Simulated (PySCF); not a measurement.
**Worked example for cyclopentadiene: deprotonation at atom C3**

Structure: `C1=CCC=C1` (C5H6). Coordinates in Å; atoms count from 1 in this order:
```
C    -1.0520    0.7477   -0.2071
C     0.2350    1.1586   -0.1593
C     1.1148   -0.0242    0.0941
C     0.1530   -1.1663    0.1840
C    -1.1030   -0.6990    0.0065
H    -1.9239    1.3824   -0.3773
H     0.5979    2.1801   -0.2823
H     1.7064    0.0920    1.0218
H     1.8552   -0.1698   -0.7149
H     0.4434   -2.2023    0.3651
H    -2.0184   -1.2940    0.0180
```

Level of theory: ωB97X-D3(BJ)/ma-def2-TZVP single points in PySCF, grid level 2; every species was optimised with PBE0-D3(BJ)/ma-def2-SVP. The prefix ma- adds one diffuse s and one diffuse p function on all atoms but H. Thermal corrections: PBE0-D3(BJ)/ma-def2-SVP frequencies, unscaled, ideal gas at 298.15 K and 1 bar, quasi-RRHO entropy.

Step: `C1=CCC=C1` → `c1cc[cH-]c1` + H⁺.

```tsv
species	charge	multiplicity	E / Eh
C1=CCC=C1	0	1	-194.270377
c1cc[cH-]c1	-1	1	-193.689594
```

Thermal terms, products less reactant: Δ(H − E) = -29.68 kJ/mol, Δ(G − E) = -57.07 kJ/mol (the bare proton has no electronic energy, H = 5/2 RT). 1 Eh = 2625.50 kJ/mol.

Question: What are ΔE, ΔH and ΔG of this step?

Answer: ΔE = 0.580783 Eh = 1524.85 kJ/mol; ΔH = 1495.2 kJ/mol; ΔG = 1467.8 kJ/mol, all in the gas phase at 298.15 K and 1 bar. The digits show the arithmetic; the method itself can be off by 10 kJ/mol or more.

Time and hardware: 3 timed runs behind this (inputs of 10 to 11 atoms) took 7 s to 11 min of wall time each, on one thread of Arm Neoverse V2. The hosts were shared with other jobs.
